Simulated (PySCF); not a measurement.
CHO (SMILES [CH-]=O), charge -1, singlet, at the geometry of the source list (in this run its highest filled SCF level lies above zero, so its values depend strongly on the basis, on diffuse functions most of all); HF/cc-pVDZ (PySCF).

Input for PySCF:
```python
from pyscf import gto, scf

mol = gto.Mole()
mol.atom = '''
    O     0.000000    0.311463    1.009260
    C     0.000000    0.311463   -0.210855
    H     0.000000   -0.622927   -0.798405
'''
mol.basis = 'cc-pvdz'
mol.charge = -1
mol.spin = 0
mol.verbose = 4
mol.build()

mf = scf.RHF(mol)
mf.diis_space = 12
mf.kernel()
```

What the program printed (banner, timings and long lists left out):

```
PySCF version 2.14.0

[INPUT] verbose = 4
[INPUT] num. atoms = 3
[INPUT] num. electrons = 16
[INPUT] charge = -1
[INPUT] spin (= nelec alpha-beta = 2S) = 0
[INPUT] symmetry False subgroup None
[INPUT] Mole.unit = angstrom
[INPUT] Symbol           X                Y                Z      unit          X                Y                Z       unit  Magmom
[INPUT]  1 O      0.000000000000   0.311463000000   1.009260000000 AA    0.000000000000   0.588579767935   1.907224988479 Bohr   0.0
[INPUT]  2 C      0.000000000000   0.311463000000  -0.210855000000 AA    0.000000000000   0.588579767935  -0.398458201995 Bohr   0.0
[INPUT]  3 H      0.000000000000  -0.622927000000  -0.798405000000 AA    0.000000000000  -1.177161425597  -1.508766786483 Bohr   0.0

nuclear repulsion = 25.7751230965647
number of shells = 13
number of NR pGTOs = 59
number of NR cGTOs = 33
basis = cc-pvdz
ecp = {}

******** <class 'pyscf.scf.hf.RHF'> ********
method = RHF
initial guess = minao
damping factor = 0
level_shift factor = 0
DIIS = <class 'pyscf.scf.diis.CDIIS'>
diis_start_cycle = 1
diis_space = 12
diis_damp = 0
SCF conv_tol = 1e-09
SCF conv_tol_grad = None
SCF max_cycles = 50
direct_scf = True
direct_scf_tol = 1e-13
Set gradient conv threshold to 3.16228e-05
Initial guess from minao.
init E= -113.240866459002
  HOMO = -0.104944493888377  LUMO = 0.0131336800328876  gap/eV = 3.21307
cycle= 1 E= -113.111660284233  delta_E= 0.129  |g|= 0.607  |ddm|= 2.07
  HOMO = 0.0729707758997824  LUMO = 0.445755158602953  gap/eV = 10.14398
cycle= 2 E= -113.150341605284  delta_E= -0.0387  |g|= 0.466  |ddm|= 0.936
  HOMO = 0.0283849225646895  LUMO = 0.453558384676464  gap/eV = 11.56956
cycle= 3 E= -113.189357503352  delta_E= -0.039  |g|= 0.0351  |ddm|= 0.346
  HOMO = 0.0176029388930337  LUMO = 0.449406453174184  gap/eV = 11.74997
cycle= 4 E= -113.18996443775  delta_E= -0.000607  |g|= 0.0114  |ddm|= 0.0674
  HOMO = 0.0198568166792938  LUMO = 0.452106872806689  gap/eV = 11.76212
cycle= 5 E= -113.19003317015  delta_E= -6.87e-05  |g|= 0.00425  |ddm|= 0.024
  HOMO = 0.019091558806438  LUMO = 0.451552185540231  gap/eV = 11.76785
cycle= 6 E= -113.190048170177  delta_E= -1.5e-05  |g|= 0.0018  |ddm|= 0.0181
  HOMO = 0.0192079822035538  LUMO = 0.451872642558092  gap/eV = 11.77341
cycle= 7 E= -113.190050725984  delta_E= -2.56e-06  |g|= 0.000377  |ddm|= 0.00903
  HOMO = 0.0192101251276124  LUMO = 0.451909756760681  gap/eV = 11.77436
cycle= 8 E= -113.190050829367  delta_E= -1.03e-07  |g|= 7.11e-05  |ddm|= 0.00172
  HOMO = 0.0192168537878956  LUMO = 0.451914982987815  gap/eV = 11.77432
cycle= 9 E= -113.19005083383  delta_E= -4.46e-09  |g|= 1.72e-05  |ddm|= 0.000352
  HOMO = 0.0192168372485284  LUMO = 0.451916360904875  gap/eV = 11.77435
cycle= 10 E= -113.190050834106  delta_E= -2.75e-10  |g|= 3.76e-06  |ddm|= 0.000107
  HOMO = 0.0192168961807262  LUMO = 0.451916878591729  gap/eV = 11.77437
Extra cycle  E= -113.190050834117  delta_E= -1.14e-11  |g|= 1.81e-06  |ddm|= 1.73e-05
converged SCF energy = -113.190050834117
```
